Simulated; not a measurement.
# H6Si3: molecular dynamics

Purpose: to follow the molecule's vibrations and see whether its bonds hold. The start is relaxed first. Runs: 97 steps of 1 fs under a Langevin thermostat at 300 K; 40 steps of 3 fs at constant energy, with velocities drawn for 50 K; 100 steps of 0.5 fs at constant energy, with velocities drawn for 400 K. SMILES of the start: [SiH2]=[SiH][SiH3].

Method: RKS PBE/def2-SVP.

## (1) The structure to begin with

Bond lengths: Si1–Si2 2.214 Å, Si2–Si3 2.296 Å, Si1–H4 1.470 Å, Si1–H5 1.471 Å, Si2–H6 1.488 Å, Si3–H7 1.468 Å, Si3–H8 1.466 Å, Si3–H9 1.468 Å. Angles: Si1–Si2–Si3 121.5°, Si1–Si2–H6 106.2°, Si3–Si2–H6 107.8°, Si2–Si1–H4 120.6°, Si2–Si1–H5 127.8°, H4–Si1–H5 101.4°, Si2–Si3–H7 118.0°, Si2–Si3–H8 108.6°, Si2–Si3–H9 110.3°, H7–Si3–H8 106.3°, H7–Si3–H9 105.9°, H8–Si3–H9 107.2°.

Structure file:

```xyz
9

Si   -1.0627    1.0838   -1.5414
Si   -0.1145    0.8078    0.4401
Si    0.8164   -1.1994    1.0546
H    -2.1540    0.2016   -1.9786
H    -1.4294    2.3488   -2.1969
H     0.9440    1.8490    0.5421
H     2.1079   -1.5712    0.4631
H    -0.1191   -2.2733    0.7078
H     1.0113   -1.2471    2.5091
```

## (2) Preparing the start

File input.yaml:

```yaml
crystal:
  periodic: [false, false, false]
  atoms:
    - { symbol: Si, position_ang: [-1.06272, 1.08382, -1.54136] }
    - { symbol: Si, position_ang: [-0.11447, 0.80781, 0.44014] }
    - { symbol: Si, position_ang: [0.81641, -1.19941, 1.05457] }
    - { symbol: H, position_ang: [-2.15405, 0.2016, -1.97862] }
    - { symbol: H, position_ang: [-1.42936, 2.34878, -2.19689] }
    - { symbol: H, position_ang: [0.94402, 1.84902, 0.5421] }
    - { symbol: H, position_ang: [2.10791, -1.57124, 0.46311] }
    - { symbol: H, position_ang: [-0.11905, -2.27331, 0.70781] }
    - { symbol: H, position_ang: [1.0113, -1.24707, 2.50914] }
basis:
  gaussian: { orbitals: def2-SVP }
hamiltonian:
  xc: pbe
relax:
  f_tol: 0.02
  max_steps: 40
```

Launch:

```bash
dft run input.yaml --threads 1 --pin off --max-ram 2048MiB --backend cpu --events-out ev --progress --plain --runs-dir out
```

What it wrote, shortened:

```text
Warning: RAYON_NUM_THREADS=1 ignored (pool sized by the plan → 1); use --threads N
[...]
Functional definition: PBE
[...]
936 factors; their error is unknown
[...]
mean field -23708.57534412 eV, -871.2740736469 hartree, gradient 3.1e-5 eV, S^2 0.000000; 0 other end points of the search recorded, 0 dependent functions left out
[...]
reference -23708.57538131 eV, -871.2740750137 hartree; 24, 24 occupied and 60, 60 virtual orbitals, 936 factors
relax step   1: F+E_penalty+E_count = -23708.57534412 eV  Δ(F+E_penalty+E_count) = +0.000e0 eV  max|allowed force component| = 7.899e-1 eV/Å  Δτ_max = 0.0000 Å  (25 SCF iters, accepted)
[...]
relax step   7: F+E_penalty+E_count = -23708.79444121 eV  Δ(F+E_penalty+E_count) = -1.387e-3 eV  max|allowed force component| = 2.186e-2 eV/Å  Δτ_max = 0.0573 Å  (27 SCF iters, accepted)
[...]
relax step   8: F+E_penalty+E_count = -23708.79477863 eV  Δ(F+E_penalty+E_count) = -3.374e-4 eV  max|allowed force component| = 1.333e-2 eV/Å  Δτ_max = 0.0318 Å  (26 SCF iters, accepted)
936 factors; their error is unknown
mean field -23708.79477863 eV, -871.2821377163 hartree, gradient 1.6e-5 eV, S^2 0.000000; 1 other end points of the search recorded, 0 dependent functions left out
[...]
reference -23708.79481529 eV, -871.2821390635 hartree; 24, 24 occupied and 60, 60 virtual orbitals, 936 factors
Total energy: -23708.79481529 eV, -871.2821390635 hartree
Atom 0 at    -1.101999     1.038842    -1.493715 Å, force    -0.001033    -0.001429     0.007093 eV/Å
Atom 1 at     0.119460     0.913008     0.303467 Å, force    -0.003188    -0.008385    -0.003057 eV/Å
Atom 2 at     0.777523    -1.213738     1.012939 Å, force     0.003549    -0.007988     0.003593 eV/Å
Atom 3 at    -2.071626    -0.066458    -1.798152 Å, force    -0.002033     0.002248    -0.003025 eV/Å
Atom 4 at    -1.520872     2.353394    -2.087333 Å, force     0.000297     0.000399    -0.002239 eV/Å
Atom 5 at     1.080837     2.045078     0.543917 Å, force     0.005477     0.008353    -0.000021 eV/Å
Atom 6 at     2.155279    -1.578507     0.522592 Å, force    -0.010880     0.003075     0.006049 eV/Å
Atom 7 at    -0.220872    -2.205244     0.478276 Å, force     0.009016     0.005069     0.004936 eV/Å
Atom 8 at     0.782262    -1.286375     2.518010 Å, force    -0.001205    -0.001342    -0.013329 eV/Å
Dipole moment:     0.000647    -0.006008    -0.028689 e Å
```

It took 60 s on 1 thread of Intel Xeon at 2.50GHz (Skylake/Cascade Lake), shared host; peak memory 0.12 GiB.

Step by step:

```csv
step,energy from step 1 (eV),largest force component (eV/Å)
1,0.0000,0.7899
2,-0.1762,0.4198
3,-0.2022,0.1019
4,-0.2115,0.1387
5x,-0.1961,0.7000
6,-0.2177,0.0441
7,-0.2191,0.0219
8,-0.2194,0.0133
```

Step 1 is the start. 1 step was tried and not accepted (marked x).

After: Bond lengths: Si1–Si2 2.177 Å, Si2–Si3 2.337 Å, Si1–H4 1.502 Å, Si1–H5 1.502 Å, Si2–H6 1.505 Å, Si3–H7 1.507 Å, Si3–H8 1.505 Å, Si3–H9 1.507 Å. Angles: Si1–Si2–Si3 117.5°, Si1–Si2–H6 116.6°, Si3–Si2–H6 117.2°, Si2–Si1–H4 119.2°, Si2–Si1–H5 122.2°, H4–Si1–H5 112.6°, Si2–Si3–H7 112.3°, Si2–Si3–H8 107.8°, Si2–Si3–H9 110.4°, H7–Si3–H8 109.3°, H7–Si3–H9 108.1°, H8–Si3–H9 109.0°.

## (3) Run 1

97 steps of 1 fs under a Langevin thermostat at 300 K, from the relaxed start. H is given a mass of 2.014 u.

File input.yaml:

```yaml
crystal:
  periodic: [false, false, false]
  atoms:
    - { symbol: Si, position_ang: [-1.101999, 1.038842, -1.493715] }
    - { symbol: Si, position_ang: [0.11946, 0.913008, 0.303467] }
    - { symbol: Si, position_ang: [0.777523, -1.213738, 1.012939] }
    - { symbol: H, position_ang: [-2.071626, -0.066458, -1.798152] }
    - { symbol: H, position_ang: [-1.520872, 2.353394, -2.087333] }
    - { symbol: H, position_ang: [1.080837, 2.045078, 0.543917] }
    - { symbol: H, position_ang: [2.155279, -1.578507, 0.522592] }
    - { symbol: H, position_ang: [-0.220872, -2.205244, 0.478276] }
    - { symbol: H, position_ang: [0.782262, -1.286375, 2.51801] }
basis:
  gaussian: { orbitals: def2-SVP }
hamiltonian:
  xc: pbe
md:
  timestep: 1.0
  n_steps: 97
  ensemble: nvt_langevin
  temperature: 300.0
  initial_velocities: maxwell_boltzmann
  seed: 548333
  friction: 0.001
  masses: [{ species: H, mass: 2.014 }]
```

Launch:

```bash
dft run input.yaml --threads 1 --pin off --max-ram 2048MiB --backend cpu --events-out ev --progress --plain --runs-dir out
```

What it wrote, shortened:

```text
Warning: RAYON_NUM_THREADS=1 ignored (pool sized by the plan → 1); use --threads N
[...]
[... 1 set-up line as earlier in the session ...]
[...]
936 factors; their error is unknown
[...]
mean field -23708.79478269 eV, -871.2821378656 hartree, gradient 2.1e-5 eV, S^2 0.000000; 0 other end points of the search recorded, 0 dependent functions left out
[...]
reference -23708.79481931 eV, -871.2821392114 hartree; 24, 24 occupied and 60, 60 virtual orbitals, 936 factors
md step     0: t =     0.00 fs  T =   266.7 K  F+E_penalty+E_count = -23708.79478269 eV  E_kin = 0.310224 eV  (25 SCF iters)
[...]
md step    12: t =    12.00 fs  T =   128.3 K  F+E_penalty+E_count = -23708.63847663 eV  E_kin = 0.149283 eV  (28 SCF iters)
[...]
md step    24: t =    24.00 fs  T =   139.2 K  F+E_penalty+E_count = -23708.65179560 eV  E_kin = 0.161888 eV  (28 SCF iters)
[...]
md step    36: t =    36.00 fs  T =   144.8 K  F+E_penalty+E_count = -23708.65632424 eV  E_kin = 0.168448 eV  (26 SCF iters)
[...]
md step    46: t =    46.00 fs  T =   148.2 K  F+E_penalty+E_count = -23708.65889614 eV  E_kin = 0.172363 eV  (29 SCF iters)
md step    47: t =    47.00 fs  T =   139.0 K  F+E_penalty+E_count = -23708.64422575 eV  E_kin = 0.161669 eV  (30 SCF iters)
```

## (4) The log goes on: dynamics from the start

Output, continued, shortened:

```text
md step    48: t =    48.00 fs  T =   130.7 K  F+E_penalty+E_count = -23708.63688151 eV  E_kin = 0.152083 eV  (29 SCF iters)
[...]
md step    60: t =    60.00 fs  T =   152.4 K  F+E_penalty+E_count = -23708.62595887 eV  E_kin = 0.177274 eV  (30 SCF iters)
[...]
md step    72: t =    72.00 fs  T =   146.8 K  F+E_penalty+E_count = -23708.59982579 eV  E_kin = 0.170741 eV  (29 SCF iters)
[...]
md step    84: t =    84.00 fs  T =   188.4 K  F+E_penalty+E_count = -23708.63557567 eV  E_kin = 0.219183 eV  (29 SCF iters)
[...]
md step    96: t =    96.00 fs  T =   259.4 K  F+E_penalty+E_count = -23708.70858816 eV  E_kin = 0.301753 eV  (28 SCF iters)
[...]
md step    97: t =    97.00 fs  T =   268.7 K  F+E_penalty+E_count = -23708.71612190 eV  E_kin = 0.312646 eV  (25 SCF iters)
Total energy: -23708.71615895 eV, -871.2792484966 hartree
Atom 0 at    -1.287198     1.058872    -1.350750 Å, force     0.060236    -0.360066     0.154076 eV/Å
Atom 1 at    -0.023637     0.914862     0.449442 Å, force     0.186002    -0.172024    -0.191706 eV/Å
Atom 2 at     1.015141    -1.162010     0.843196 Å, force    -0.330839    -0.571279     0.214877 eV/Å
Atom 3 at    -2.145689    -0.139127    -1.799926 Å, force     0.300969     0.530590     0.196295 eV/Å
Atom 4 at    -1.844327     2.410679    -1.691942 Å, force    -0.150707    -0.051850    -0.089612 eV/Å
Atom 5 at     0.830789     2.116065     0.809140 Å, force    -0.172575    -0.073697    -0.103498 eV/Å
Atom 6 at     2.404517    -1.419577     0.303008 Å, force    -0.014625     0.299941     0.102639 eV/Å
Atom 7 at     0.170158    -2.249062     0.196262 Å, force    -0.010353     0.244913     0.062213 eV/Å
Atom 8 at     0.986126    -1.473262     2.341979 Å, force     0.131892     0.153473    -0.345285 eV/Å
Dipole moment:    -0.035604     0.075074    -0.079184 e Å
```

Run time: 11 min. Hardware: 1 thread of Intel Xeon at 2.50GHz (Skylake/Cascade Lake), shared host; peak memory 0.12 GiB.

## (5) Frames and traces

One step in 4; energies are changes from step 0:

```csv
time (fs),T (K),potential energy change (meV/atom)
0.0,267,0.0
4.0,191,9.2
8.0,151,15.1
12.0,128,17.4
16.0,58,26.4
20.0,125,17.8
24.0,139,15.9
28.0,128,16.8
32.0,188,9.8
36.0,145,15.4
40.0,144,14.7
44.0,183,11.3
48.0,131,17.5
52.0,186,11.7
56.0,181,13.2
60.0,152,18.8
64.0,195,13.7
68.0,130,22.9
72.0,147,21.7
76.0,184,17.4
80.0,131,25.3
84.0,188,17.7
88.0,191,18.2
92.0,190,18.6
96.0,259,9.6
97.0,269,8.7
```

time (fs), T (K) and a bar:
```
      0.0        267 ##############################
      4.0        191 ###################
      8.0        151 #############
     13.0        106 #######
     17.0         61 
     21.0        141 ###########
     25.0        129 ##########
     30.0        162 ###############
     34.0        179 #################
     38.0        121 #########
     42.0        173 ################
     46.0        148 #############
     51.0        162 ###############
     55.0        190 ###################
     59.0        140 ###########
     63.0        188 ##################
     67.0        151 #############
     72.0        147 ############
     76.0        184 ##################
     80.0        131 ##########
     84.0        188 ##################
     89.0        186 ##################
     93.0        205 #####################
     97.0        269 ##############################
```

## (6) Positions and forces

Extended XYZ, with forces in eV/Å:

```xyz
9
time_fs=12.0 T=128 dE=0.1563
Si   -1.139    1.039   -1.497    0.067   -0.134    0.317
Si    0.135    0.916    0.340   -0.519    0.058   -0.527
Si    0.814   -1.232    0.976    0.094    0.586    0.509
H    -2.236    0.038   -1.802    0.370   -0.219    0.238
H    -1.643    2.260   -2.200    0.206    0.373    0.150
H     1.037    2.065    0.748   -0.064   -0.115   -0.259
H     2.237   -1.540    0.600   -0.039   -0.118   -0.194
H    -0.199   -2.177    0.424   -0.007   -0.251   -0.037
H     0.811   -1.206    2.496   -0.109   -0.180   -0.197
9
time_fs=24.0 T=139 dE=0.1430
Si   -1.167    1.043   -1.488    0.507    0.727    0.333
Si    0.126    0.919    0.344   -0.647   -0.181   -0.679
Si    0.853   -1.228    0.951   -0.368   -0.145   -0.254
H    -2.188   -0.027   -1.685   -0.008   -0.214   -0.033
H    -1.602    2.345   -2.206    0.184   -0.518    0.477
H     0.995    2.051    0.815    0.079    0.069   -0.217
H     2.288   -1.543    0.572   -0.219    0.015   -0.096
H    -0.144   -2.268    0.395    0.483    0.393    0.182
H     0.798   -1.240    2.441   -0.011   -0.145    0.288
9
time_fs=36.0 T=145 dE=0.1385
Si   -1.175    1.067   -1.456    0.601   -1.346    0.878
Si    0.088    0.918    0.330    0.109   -0.030   -0.145
Si    0.881   -1.217    0.932   -0.036    0.488    0.659
H    -2.078   -0.152   -1.571    0.040    0.444   -0.255
H    -1.527    2.347   -2.030   -0.546    0.817   -0.447
H     1.000    2.068    0.702   -0.043   -0.095   -0.091
H     2.264   -1.543    0.481    0.312    0.129   -0.043
H     0.024   -2.275    0.400   -0.587   -0.459   -0.393
H     0.797   -1.348    2.444    0.149    0.052   -0.162
9
time_fs=48.0 T=131 dE=0.1579
Si   -1.164    1.069   -1.405   -0.701    1.016   -0.990
Si    0.051    0.920    0.319    0.831   -0.379    0.918
Si    0.906   -1.207    0.931   -0.371   -0.612   -0.679
H    -2.022   -0.122   -1.637   -0.345   -0.065   -0.243
H    -1.675    2.466   -1.921    0.236   -1.031    0.273
H     0.995    2.062    0.518    0.125    0.154    0.149
H     2.317   -1.439    0.403   -0.219    0.148    0.187
H     0.028   -2.332    0.291    0.383    0.696    0.338
H     0.875   -1.423    2.418    0.061    0.075    0.047
9
time_fs=61.0 T=165 dE=0.1525
Si   -1.182    1.070   -1.391   -0.500   -0.853   -0.539
Si    0.048    0.912    0.347    0.603    0.011    0.672
Si    0.915   -1.204    0.920    0.473    0.958    0.177
H    -2.112   -0.021   -1.860    0.113   -0.114    0.165
H    -1.830    2.317   -1.760   -0.169    0.990   -0.292
H     1.009    2.087    0.410   -0.140   -0.140    0.185
H     2.308   -1.230    0.385    0.245   -0.172   -0.068
H     0.083   -2.187    0.245   -0.502   -0.697   -0.327
H     0.995   -1.450    2.400   -0.123    0.017    0.028
9
time_fs=73.0 T=158 dE=0.1775
Si   -1.231    1.055   -1.405   -0.315    0.718    0.205
Si    0.062    0.901    0.410   -0.803    0.262   -0.632
Si    0.935   -1.178    0.901    0.234   -0.385   -0.271
H    -2.154    0.008   -1.996    0.162   -0.061    0.287
H    -1.923    2.428   -1.660    0.536   -0.600    0.043
H     0.960    2.110    0.458    0.015   -0.017    0.159
H     2.354   -1.146    0.360   -0.167   -0.301    0.073
H     0.045   -2.220    0.188    0.439    0.362    0.332
H     1.016   -1.456    2.389   -0.102    0.021   -0.197
9
time_fs=85.0 T=207 dE=0.1443
Si   -1.283    1.053   -1.406    1.172    0.281    1.243
Si    0.040    0.904    0.451   -0.967    0.151   -1.128
Si    0.974   -1.163    0.873    0.140   -0.086   -0.118
H    -2.125   -0.045   -1.949   -0.248   -0.166    0.027
H    -1.821    2.437   -1.592   -0.169    0.028   -0.239
H     0.918    2.116    0.625   -0.047    0.009    0.045
H     2.365   -1.250    0.323    0.156   -0.084    0.022
H     0.116   -2.206    0.244   -0.157   -0.146   -0.224
H     0.976   -1.477    2.326    0.120    0.014    0.371
9
time_fs=97.0 T=269 dE=0.0787
Si   -1.287    1.059   -1.351    0.060   -0.360    0.154
Si   -0.024    0.915    0.449    0.186   -0.172   -0.192
Si    1.015   -1.162    0.843   -0.331   -0.571    0.215
H    -2.146   -0.139   -1.800    0.301    0.531    0.196
H    -1.844    2.411   -1.692   -0.151   -0.052   -0.090
H     0.831    2.116    0.809   -0.173   -0.074   -0.103
H     2.405   -1.420    0.303   -0.015    0.300    0.103
H     0.170   -2.249    0.196   -0.010    0.245    0.062
H     0.986   -1.473    2.342    0.132    0.153   -0.345
```

Reading of run 1. Against a set 300 K the second half averages 174 K with a spread of 34 K; 18 meV/atom has gone into potential energy, and a thermostat that acts over some 1000 fs has not made it up in 97 fs. No bond forms or breaks.

## (7) Run 2

40 steps of 3 fs at constant energy, with velocities drawn for 50 K, from the relaxed start.

Changes to input.yaml since step 3:

```diff
@@ -17,9 +17,7 @@
 md:
-  timestep: 1.0
-  n_steps: 97
-  ensemble: nvt_langevin
-  temperature: 300.0
+  timestep: 3.0
+  n_steps: 40
+  ensemble: nve
+  temperature: 50.0
   initial_velocities: maxwell_boltzmann
-  seed: 548333
-  friction: 0.001
-  masses: [{ species: H, mass: 2.014 }]
+  seed: 297323
```

Launch:

```bash
dft run input.yaml --threads 1 --pin off --max-ram 2048MiB --backend cpu --events-out ev --progress --plain --runs-dir out
```

What it wrote, shortened:

```text
Warning: RAYON_NUM_THREADS=1 ignored (pool sized by the plan → 1); use --threads N
[...]
[... 1 set-up line as earlier in the session ...]
[...]
936 factors; their error is unknown
[...]
mean field -23708.79478269 eV, -871.2821378656 hartree, gradient 2.1e-5 eV, S^2 0.000000; 0 other end points of the search recorded, 0 dependent functions left out
[...]
reference -23708.79481931 eV, -871.2821392114 hartree; 24, 24 occupied and 60, 60 virtual orbitals, 936 factors
md step     0: t =     0.00 fs  T =    50.0 K  F+E_penalty+E_count = -23708.79478269 eV  E_kin = 0.045241 eV  conserved = -23708.74954169 eV  (25 SCF iters)
[...]
md step    10: t =    30.00 fs  T =    31.5 K  F+E_penalty+E_count = -23708.77463957 eV  E_kin = 0.028514 eV  conserved = -23708.74612583 eV  (27 SCF iters)
[...]
md step    20: t =    60.00 fs  T =    19.6 K  F+E_penalty+E_count = -23708.76005890 eV  E_kin = 0.017739 eV  conserved = -23708.74231966 eV  (27 SCF iters)
[...]
Total energy: -23708.76641582 eV, -871.2810954022 hartree
Atom 0 at    -1.141646     1.102747    -1.493415 Å, force     0.086810    -0.135958     0.026021 eV/Å
Atom 1 at     0.130601     0.847834     0.235324 Å, force     0.231146     0.304531     0.158198 eV/Å
Atom 2 at     0.804263    -1.219132     1.069653 Å, force    -0.147147    -0.021719     0.575812 eV/Å
Atom 3 at    -2.010517    -0.021696    -1.961674 Å, force    -0.085361     0.016517    -0.039608 eV/Å
Atom 4 at    -1.529816     2.465134    -1.968173 Å, force    -0.059086     0.055004    -0.069974 eV/Å
Atom 5 at     0.986235     2.049418     0.598026 Å, force    -0.145667    -0.190002    -0.029836 eV/Å
Atom 6 at     2.255505    -1.500493     0.808753 Å, force     0.083111     0.010178    -0.016247 eV/Å
Atom 7 at    -0.027539    -2.281164     0.411207 Å, force    -0.042388    -0.046192     0.009706 eV/Å
Atom 8 at     0.580349    -1.263697     2.599262 Å, force     0.078582     0.007641    -0.614072 eV/Å
Dipole moment:    -0.010636    -0.023664    -0.034103 e Å
```

Wall time 3.7 min (1 thread of Intel Xeon at 2.50GHz (Skylake/Cascade Lake), shared host); peak memory 0.12 GiB.

## (8) The trajectory

The trajectory, every 3 steps (energies from step 0):

```csv
time (fs),T (K),potential energy change (meV/atom),total energy change (meV/atom)
0.0,50,0.0,0.00
9.0,28,2.6,0.43
18.0,21,3.9,0.99
27.0,29,2.7,0.50
36.0,37,1.3,0.07
45.0,23,3.4,0.62
54.0,15,4.6,1.11
63.0,22,3.3,0.55
72.0,29,2.2,0.08
81.0,21,3.4,0.53
90.0,14,4.6,0.95
99.0,23,3.0,0.38
108.0,23,2.8,0.13
117.0,25,3.2,0.68
120.0,25,3.2,0.64
```

time (fs), T (K) and a bar:
```
      0.0         50 ##############################
      6.0         36 ####################
      9.0         28 ##############
     15.0         35 ##################
     21.0         38 #####################
     27.0         29 ##############
     30.0         32 ################
     36.0         37 #####################
     42.0         31 ################
     48.0         17 #####
     51.0         29 ##############
     57.0         32 #################
     63.0         22 #########
     69.0         13 ##
     72.0         29 ##############
     78.0         27 #############
     84.0         18 ######
     90.0         14 ###
     93.0         31 ################
     99.0         23 ##########
    105.0         10 
    111.0         12 ##
    114.0         29 ##############
    120.0         25 ###########
```

[end of part 1 of 2]
